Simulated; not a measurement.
The multiplicity was assumed; other spin states weren't computed.

B3LYP has the VWN-RPA correlation part, as in Gaussian. 

Cartesian coordinates (Å):
```xyz
25

Co    -0.0001    -0.0060     0.0058
N      2.2172    -0.0236     0.0724
H      2.6529     0.8888     0.2844
H      2.6140    -0.6620     0.7813
H      2.6760    -0.3161    -0.8062
N      0.0799     2.2139    -0.0590
H      0.3903     2.6692     0.8151
H      0.7334     2.5748    -0.7730
H     -0.8118     2.6861    -0.2818
N     -0.0295     0.0253     2.2193
H      0.8621     0.2894     2.6695
H     -0.7103     0.7008     2.6044
H     -0.2870    -0.8662     2.6734
N     -2.2178    -0.0554     0.0072
H     -2.6718     0.8276     0.2939
H     -2.6488    -0.2668    -0.9075
H     -2.6247    -0.7591     0.6449
N      0.0129    -2.2197    -0.0135
H      0.2610    -2.6710     0.8820
H     -0.8800    -2.6648    -0.2816
H      0.6957    -2.6131    -0.6824
N     -0.0628     0.0478    -2.2149
H      0.8340     0.2614    -2.6816
H     -0.3765    -0.8263    -2.6680
H     -0.7082     0.7649    -2.5842
```
Charge +2, spin multiplicity 4.

Q: What is the computed charge on the central atom (Mulliken), highest occupied spin orbital and total energy (B3LYP-D3(BJ)/def2-TZVP // PBE-D3(BJ)/def2-SVP)?

A: 
* **charge on the central atom (Mulliken)**: 0.79 e
* **highest occupied spin orbital**: -14.57 eV
* **total energy**: -46857.59 eV
